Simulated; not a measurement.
How far each method lies from UCCSDT(Q) for H₂N–P⁺, doublet

Geometry: that of the H2N–P, singlet, kept fixed.

```xyz
4

N     0.0000    0.0000    1.0488
P     0.0000    0.0000   -0.5790
H     0.0000    0.8439    1.6096
H     0.0000   -0.8439    1.6096
```

Basis cc-pVTZ. Correlated methods freeze the noble-gas cores, which leaves 11 electrons in 86 orbitals. R marks a restricted (for open shells ROHF) determinant, U an unrestricted one. Active spaces: valence = (11e, 10o) chosen from the atoms' valence shells.

Full CI isn't at hand for all of this; UCCSDT(Q) serves as the reference, and is uncertain by the last step of the cluster series or more. The frozen core follows each run's orbitals, which can shift R against U totals by a few meV.

The UHF ⟨S²⟩ is 0.837, the T1 diagnostic (RCCSD) is 0.0254 and the largest doubles amplitude (RCCSD) is 0.096. The T1 diagnostic (UCCSD) is 0.0292.

From what is known of these methods and the diagnostics, rank them by the size of their error in total energy against UCCSDT(Q) in cc-pVTZ, smallest first (an estimate: the text doesn't fix the numbers).
A. CASSCF (valence space)
B. MRCISD+Q (valence space)
C. RMP2
D. UCCSD(T)
E. RCCSDT

E (31 meV), D (58 meV), B (109 meV), C (1080 meV), A (6395 meV).

All errors are against UCCSDT(Q) in cc-pVTZ. Within each family the higher level lies nearer, as is usual though not guaranteed.

Natural occupations of CASSCF (valence space) about the gap: 1.983 1.977 1.974 1.942 1.001 0.060 0.027 0.021 0.020; effectively unpaired electrons, Σ n²(2−n)², 1.04.

Cost: 48 timed runs behind this (inputs of 4 atoms) took 0.52 to 29 s of wall time each (median 3.9 s), on 1 to 2 threads of AMD EPYC 7R13, plus one NVIDIA H100 GPU for 34 of the runs. Among them: CCSD(T)/cc-pVTZ (6 runs), 3.1 to 8.5 s each on 1 to 2 threads, plus one NVIDIA H100 GPU for 5 of the runs; CCSDT(Q)/cc-pVTZ (6 runs), 6 to 29 s each on one NVIDIA H100 GPU, with 2 threads. This isn't a like-for-like benchmark. The hosts and some GPUs were shared, so the times are rough. The program was a development build.
